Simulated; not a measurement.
Input file:

```yaml
crystal:
  periodic: [false, false, false]
  atoms:
    - {symbol: Si, position_ang: [0.000000, 0.000000, -0.023051]}
    - {symbol: N, position_ang: [0.000000, 0.000000, -1.441051]}
    - {symbol: H, position_ang: [0.000000, 0.000000, 1.464101]}
basis:
  gaussian: {orbitals: 6-31G}
magnetization: {spin_polarized: true, initial_magnetization: 0}
correlation: {method: ccsd_t, electrons: outside_noble_gas}
output: {forces: true}
```

```sh
$ dft run in.yaml --threads 1 --pin off --events-out ev --progress --plain --max-ram 2393MiB
```

Output:

```
307 factors; integrals over basis functions are off by at most 1.3e-4 eV
mean field evaluation 1: about -9344.8386 eV, gradient 3.6e1 eV
mean field evaluation 2: about -9344.8863 eV, gradient 3.6e1 eV
mean field evaluation 4: about -9352.0314 eV, gradient 2.4e0 eV
mean field evaluation 8: about -9352.1567 eV, gradient 7.4e-2 eV
mean field evaluation 16: about -9352.2428 eV, gradient 6.6e-1 eV
mean field evaluation 32: about -9352.1762 eV, gradient 9.6e-1 eV
mean field evaluation 64: about -9346.0221 eV, gradient 1.8e1 eV
mean field evaluation 96: about -9348.0903 eV, gradient 5.2e-5 eV
mean field evaluation 128: about -9338.4067 eV, gradient 1.9e1 eV
mean field evaluation 160: about -9343.8969 eV, gradient 2.4e1 eV
mean field evaluation 192: about -9341.6969 eV, gradient 8.2e0 eV
mean field evaluation 224: about -9340.8079 eV, gradient 1.7e1 eV
mean field evaluation 256: about -9324.8029 eV, gradient 3.4e1 eV
mean field evaluation 288: about -9348.0896 eV, gradient 1.2e-1 eV
mean field evaluation 320: about -9346.4624 eV, gradient 1.8e1 eV
mean field evaluation 352: about -9348.6536 eV, gradient 4.5e-2 eV
mean field evaluation 384: about -9348.0903 eV, gradient 2.1e-2 eV
mean field evaluation 416: about -9344.4975 eV, gradient 1.6e1 eV
mean field evaluation 448: about -9348.4691 eV, gradient 1.6e-1 eV
mean field evaluation 480: about -9343.9949 eV, gradient 1.3e-2 eV
mean field evaluation 512: about -9342.1196 eV, gradient 1.3e0 eV
mean field evaluation 544: about -9343.3460 eV, gradient 4.3e0 eV
mean field evaluation 576: about -9342.2151 eV, gradient 8.2e-3 eV
mean field evaluation 608: about -9343.3619 eV, gradient 1.9e0 eV
mean field evaluation 640: about -9341.5386 eV, gradient 1.5e-3 eV
mean field evaluation 672: about -9348.6529 eV, gradient 1.0e-1 eV
mean field -9352.32824131 eV, -343.6917236323 hartree, gradient 2.8e-6 eV, S^2 0.558845; 11 other end points of the search recorded, 0 dependent functions left out
determinant -9352.32824131 eV, -343.6917236323 hartree, with singles and doubles -9357.71417729 eV, -343.8896531289 hartree
determinant -9348.65378048 eV, -343.5566896876 hartree, with singles and doubles -9352.67082803 eV, -343.7043134622 hartree
determinant -9348.09027899 eV, -343.5359813896 hartree, with singles and doubles -9352.00974578 eV, -343.6800191376 hartree
determinant -9352.15675561 eV, -343.6854216493 hartree, with singles and doubles -9357.72160462 eV, -343.8899260782 hartree
determinant -9352.32824131 eV, -343.6917236323 hartree, with singles and doubles -9357.72123882 eV, -343.8899126355 hartree
determinant -9352.15675561 eV, -343.6854216493 hartree, with singles and doubles -9357.71966835 eV, -343.8898549216 hartree
6 core orbitals not correlated: weight in the atoms' cores, before any rotation towards them, 1.000 or more for the frozen orbitals, at most 0.000 for the correlated occupied ones
reference -9352.15675561 eV, -343.6854216493 hartree; 5, 5 occupied and 13, 13 virtual orbitals, 307 factors
second order -5.67951932 eV of doubles, -0.00000000 eV of singles
cycle   1  -5.56291052 eV  change    2.2e-6 eV  update   3.8e-6
cycle   2  -5.56290792 eV  change    2.6e-6 eV  update   2.0e-6
cycle   3  -5.56290695 eV  change    9.7e-7 eV  update   9.4e-7
perturbative correction -0.24006857 eV, -0.0088223571 hartree
the calculation of the forces begins
Total energy: -9357.95973113 eV, -343.8986770660 hartree
Atom 0 at     0.000000     0.000000    -0.023051 Å, force     0.000000    -0.000000    16.275417 eV/Å
Atom 1 at     0.000000     0.000000    -1.441051 Å, force    -0.000000     0.000000   -16.619897 eV/Å
Atom 2 at     0.000000     0.000000     1.464101 Å, force    -0.000000    -0.000000     0.344480 eV/Å
Dipole moment:    -0.000000    -0.000000     0.874126 e Å
```

Forces (eV/Å):
```
Si    0.000   0.000  16.275
N     0.000   0.000 -16.620
H     0.000   0.000   0.344
```

Ran on 1 thread of Arm Neoverse V1, shared host: 1.6 s wall, 0.08 GiB peak host memory.
